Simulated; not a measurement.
# ScFe: from a trial structure to a relaxed crystal

All numbers below come from DFT PBE, scalar-relativistic, plane waves, PAW. Cutoff 420 eV, Γ-centred k mesh, Gaussian smearing, collinear spin, first started from parallel moments.

ScFe was placed on the rock salt structure type (Fm-3m, No. 225), with Sc in place of Na, Fe in place of Cl, at a guessed volume.

```xyz
2
Lattice="0.0000 2.4842 2.4842 2.4842 0.0000 2.4842 2.4842 2.4842 0.0000" Properties=species:S:1:pos:R:3 pbc="T T T"
Sc    0.0000    0.0000    0.0000
Fe    2.4842    2.4842    2.4842
```

Cell and atoms relax at zero pressure; the relaxation can't lower the symmetry of the start. After a coarse first stage the cell is made exact in the group found at 0.06 Å.

The zero of energy is the elements' standard structures at the same level; no fitted shifts are applied.

Q: Which crystal results?

A: It keeps Fm-3m (No. 225). The result has the rock salt structure. Conventional cell: a = 5.280 Å. Sc has 6 Fe at 2.64 Å; Fe has 6 Sc at 2.64 Å.

Space group Fm-3m (No. 225). a = 5.280 Å, b = 5.280 Å, c = 5.280 Å, α = 90.00°, β = 90.00°, γ = 90.00°
```
atom site symmetry x y z
  Sc    4a m-3m  0.0000  0.0000  0.0000
  Fe    4b m-3m  0.5000  0.0000  0.0000
```

Q: What are its volume, energy, gap and moment?

A: The volume per atom is 18.40 Å³, the density is 4.55 g/cm³ and the energy over the elements is 0.50 eV/atom. The gap on the 18×18×18 mesh is 0 eV (a metal). The net moment per atom is 0.74 μB and the largest site moment is 1.98 μB.

The final run used a 18×18×18 mesh on its 2-atom cell and 0.10 eV smearing. For metals, differences of a few meV/atom aren't resolved. A structure relaxed within its symmetry needn't be a true minimum.

Cost: 3 runs of about 0.84 core-minutes in all, on Intel Xeon 6975P-C (Granite Rapids) (shared hosts).